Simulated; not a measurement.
Input (X2C-CCSD(T)/cc-pVTZ-DK):

Input:
```yaml
crystal:
  periodic: [false, false, false]
  atoms:
    - {symbol: C, position_ang: [-0.00358972, 0.00080934, 0.26295365]}
    - {symbol: Cl, position_ang: [-0.00984441, 1.69003269, -0.03627790]}
    - {symbol: Cl, position_ang: [1.46912032, -0.83620564, -0.00831232]}
    - {symbol: Cl, position_ang: [-1.45800895, -0.85411270, -0.04821695]}
basis:
  gaussian:
    orbitals: cc-pVTZ-DK
magnetization: {spin_polarized: true, initial_magnetization: 1}
correlation: {method: ccsd_t, electrons: outside_noble_gas}
```

Output:

```
Functional definition: HF
integrals: 0.40 GiB planned
793 factors; integrals over basis functions are off by at most 6.9e-4 eV
mean field: 0.67 GiB planned
mean field evaluation 1: about -38654.2693 eV, gradient 1.7e1 eV
mean field evaluation 2: about -38654.5685 eV, gradient 1.7e1 eV
mean field evaluation 4: about -38656.7460 eV, gradient 3.1e0 eV
mean field evaluation 8: about -38656.9945 eV, gradient 4.2e-1 eV
mean field evaluation 16: about -38657.0013 eV, gradient 3.1e-6 eV
mean field evaluation 32: about -38652.1568 eV, gradient 6.5e0 eV
mean field -38657.00127111 eV, -1420.6185940569 hartree, gradient 3.1e-6 eV, S^2 0.769754; 0 other end points of the search recorded, 0 dependent functions left out
16 core orbitals not correlated
reference -38657.00127111 eV, -1420.6185940569 hartree; 13, 12 occupied and 103, 104 virtual orbitals, 793 factors
second order -19.09793605 eV of doubles, -0.00000000 eV of singles
coupled cluster: 1.02 GiB planned
cycle   1  -19.77453822 eV  change   -6.8e-1 eV  update   9.9e-2
cycle   2  -20.24901242 eV  change   -4.7e-1 eV  update   3.0e-2
cycle   3  -20.36467386 eV  change   -1.2e-1 eV  update   1.8e-2
cycle   4  -20.36175210 eV  change    2.9e-3 eV  update   6.8e-3
cycle   5  -20.36027857 eV  change    1.5e-3 eV  update   3.0e-3
cycle   6  -20.36048023 eV  change   -2.0e-4 eV  update   8.1e-4
cycle   7  -20.36066928 eV  change   -1.9e-4 eV  update   2.6e-4
cycle   8  -20.36072579 eV  change   -5.7e-5 eV  update   1.1e-4
cycle   9  -20.36070298 eV  change    2.3e-5 eV  update   6.0e-5
cycle  10  -20.36066693 eV  change    3.6e-5 eV  update   3.2e-5
cycle  11  -20.36068275 eV  change   -1.6e-5 eV  update   1.9e-5
perturbative correction -0.94916535 eV, -0.0348811833 hartree
Total energy: -38678.31111922 eV, -1421.4017165304 hartree
Relativity: scalar
```

It need not be the lowest isomer of its formula.
